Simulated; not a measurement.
Isolated molecules relaxed with PBE0-D4/def2-TZVP; ΔE leaves out vibrations. CCSD(T)/CBS adds triple-zeta CCSD(T) − MP2 to the extrapolated MP2 energy (def2 sets, frozen cores). This one scheme is used for every species. Functionals use def2-TZVPP. B3LYP here is the variant with VWN-RPA as its local correlation; programs differ in this. Each species was taken in one conformer, which may not be the lowest.

Consider the formal exchange of groups at the Al–H bond: `[AlH2][Cl]` + `OCC(O)CF` → `[OH][AlH][Cl]` + `OCCCF`.

`[AlH2][Cl]`:

```xyz
4

Al    0.048   -0.119    0.096
Cl   -0.578    1.440   -1.159
H    -1.042   -0.808    1.000
H     1.573   -0.513    0.062
```

`OCC(O)CF`:

```xyz
13

O     0.698    1.553    1.213
C    -0.124    1.006    0.196
C     0.396   -0.392   -0.066
O     0.389   -1.150    1.116
C    -0.406   -1.112   -1.118
F    -1.759   -1.081   -0.837
H     0.250    2.303    1.609
H    -1.168    0.945    0.519
H    -0.070    1.606   -0.723
H     1.423   -0.307   -0.461
H     0.721   -0.569    1.810
H    -0.095   -2.159   -1.162
H    -0.255   -0.643   -2.095
```

`[OH][AlH][Cl]`:

Cartesian coordinates in Å:
```
O 1.187 -0.354 -0.354
Al -0.208 0.321 0.303
Cl -2.088 -0.377 -0.307
H 1.191 -1.054 -1.005
H -0.081 1.463 1.363
```

`OCCCF`:

Cartesian coordinates in Å:
```
O 1.675 -0.255 1.376
C 0.793 0.402 0.488
C -0.239 -0.604 0.033
C -1.270 -0.012 -0.890
F -0.676 0.432 -2.063
H 2.386 0.348 1.604
H 1.328 0.800 -0.382
H 0.290 1.245 0.985
H -0.753 -1.011 0.910
H 0.263 -1.441 -0.462
H -1.772 0.849 -0.435
H -2.025 -0.754 -1.165
```

Problem. Is it downhill or uphill in electronic energy at CCSD(T)/CBS, and by how much? (Best estimate.)

Solution. The program gave: Downhill: ΔE = -216.6 kJ/mol.

Problem. What do these levels give: PBE-D4, B3LYP-D4, ωB97M-V, B2PLYP, r2SCAN, PBE0, MP2/def2-TZVPP, SCS-MP2/def2-TZVPP, CCSD/def2-TZVPP, HF/def2-QZVPP, HF/CBS(def2), CCSD/CBS(def2)? (Best estimate.)

Solution. The calculation gave: PBE-D4 -205.4, B3LYP-D4 -213.6, ωB97M-V -210.4, B2PLYP -219.3, r2SCAN -215.6, PBE0 -208.8, MP2/def2-TZVPP -223.0, SCS-MP2/def2-TZVPP -219.2, CCSD/def2-TZVPP -214.3, HF/def2-QZVPP -215.5, HF/CBS(def2) -215.6, CCSD/CBS(def2) -218.0 kJ/mol.

Largest T1 diagnostic among the species: 0.011.

Wall-clock times of runs on species here (4 to 13 atoms): PBE-D4/def2-TZVPP single point (4 runs), 0.5 to 4.1 s each on 2 to 4 threads, plus one NVIDIA H100 GPU for one of the runs; B3LYP-D4/def2-TZVPP single point (4 runs), 0.65 to 5.5 s each on 2 to 4 threads, plus one NVIDIA H100 GPU for one of the runs; PBE0-D4/def2-TZVP vibrational analysis (2 runs), 2.9 to 18 s each on 2 to 4 threads; CCSD(T)/def2-QZVPP single point (2 runs), 4.3 s to 3.2 min each on 2 to 4 threads. They ran on AMD EPYC 7R13 or Arm Neoverse V1 (where recorded). Some hosts and some GPUs were shared with other jobs. The program was a development build.
